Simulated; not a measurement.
`CCCC(CC)CC` → `CC(C)C(C)C(C)C`  (isomerisation)

Isolated molecules relaxed with PBE0-D4/def2-TZVP; ΔE leaves out vibrations. CBS: MP2 limit from def2 TZ/QZ plus the TZ coupled-cluster correction, frozen cores. Functionals use def2-TZVPP. Each species was taken in one conformer, which may not be the lowest.

| level | ΔE (eV) |
| --- | --- |
| r2SCAN-D4 | 0.03 |
| CCSD(T)/def2-SVP | 0.02 |

Problem. What does CCSD(T)/CBS give? (Estimate.)

Solution. The program gave: +0.01 eV. The listed levels differ from it by 0.02, 0.01 eV.

Largest T1 diagnostic among the species: 0.009.

In def2-TZVPP, CCSD(T) changes the Hartree–Fock value by −0.17 eV (the triples alone add −0.03 eV) and MP2 changes it by −0.20 eV. Leaving LDA and LC-ωPBE aside and taking each functional with its dispersion term where it has one, the values, not all of them listed here, spread over 0.06 eV, from revPBE-D4 to B2PLYP. LDA lies −0.11 eV from PBE without D4. The D4 term adds −0.09 eV with B3LYP and −0.05 eV with PBE0; it sums over pairs of atoms, weighted by their polarisabilities, and B3LYP, whose exchange is more repulsive, gets the larger term.

B3LYP here is the variant with VWN-RPA as its local correlation; programs differ in this.

CCSD(T)/CBS has its own doubt, a few kJ/mol and more with outer-core shells, so smaller differences from it don't rank the levels.

Wall-clock times of runs on species here (26 atoms): CCSD(T)/def2-SVP single point (2 runs), 2.2 to 4.6 s each; PBE-D4/def2-TZVPP single point (2 runs), 2.3 to 5.5 s each; r2SCAN-D4/def2-TZVPP single point (2 runs), 2.8 to 8 s each; CCSD(T)/def2-TZVPP single point (2 runs), 22 to 58 s each. They ran on one NVIDIA H100 GPU, with 6 threads (processor not recorded). Some GPUs were shared, so the times are rough. The program was a development build.
